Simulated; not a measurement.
Species: C$_{3}$H$_{3}$N, SMILES `C=CC#N` with one electron removed (charge 1, multiplicity 2), formula C₃H₃N.

Problem. How many basis functions does frozen-core CCSD(T)/cc-pVTZ // r2SCAN-D4/def2-TZVP use, how many core orbitals are frozen, and how many electrons are correlated?

Solution. 162 basis functions and 4 frozen orbitals, which leaves 19 correlated electrons. Core time is of the order of minutes.
